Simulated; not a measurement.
Calibrating BHLYP-D4/def2-TZVPP on S-containing molecules

The atomisation enthalpy at 298 K in kJ/mol of 7 S-containing molecules: x at BHLYP-D4/def2-TZVPP, y from tabulated heats of molecules and atoms (CRC Handbook of Chemistry and Physics). Shapes, held fixed at every level: PBE0-D4/def2-TZVP. Flexible molecules stand in one conformer, not always the lowest. Computed values hold a harmonic thermal term (PBE0-D4/def2-TZVP) and the atoms' spin-orbit lowering. Programs: an electronic-structure code.

| molecule | x (kJ/mol) | y (kJ/mol) |
| --- | --- | --- |
| C2H6OS (dimethyl sulfoxide) | 3282 | 3419 |
| C2H4N2S2 (dithiooxamide) | 3534 | 3722 |
| C3H6S (thietane) | 3564 | 3675 |
| C2H6O2S (dimethyl sulfone) | 3694 | ? |
| C2H6O3S (dimethyl sulfite) | 3999 | 4250 |
| C4H8S (tetrahydrothiophene) | 4788 | 4923 |
| C5H10S (cyclopentanethiol) | 5930 | 6089 |

Fit y = c + s·x to the known rows and predict y for C2H6O2S.


1. Means of the 6 rows: x = 4182.83, y = 4346.3.
2. Σ(Δx)² = 5068053, Σ(Δx·Δy) = 5067322, so the slope is 5067322/5068053 = 0.99986.
3. Intercept: 4346.3 − (0.99986) × 4182.83 = 164.1. The largest residual of the fit is 87.
4. C2H6O2S: 164.1 + 0.99986 × 3694 = 3858 kJ/mol.

The tabulated heats give 3890 kJ/mol, so the prediction is off by -32 kJ/mol, within the largest residual. Uncorrected, BHLYP-D4/def2-TZVPP misses it by -196 kJ/mol, and the other rows by 164 on average. The line removes about 80 % of this miss. Left out in turn, the other rows are missed by 51 kJ/mol on average.

Time and hardware: 14 timed runs behind this (inputs of 10 to 16 atoms) took 1.9 s to 4.4 min of wall time each (median 29 s), on 2 to 4 threads of various AMD EPYC and Arm Neoverse processors, plus one NVIDIA H100 GPU for 2 of the runs. The hosts and some GPUs were shared with other jobs. The program was a development build.
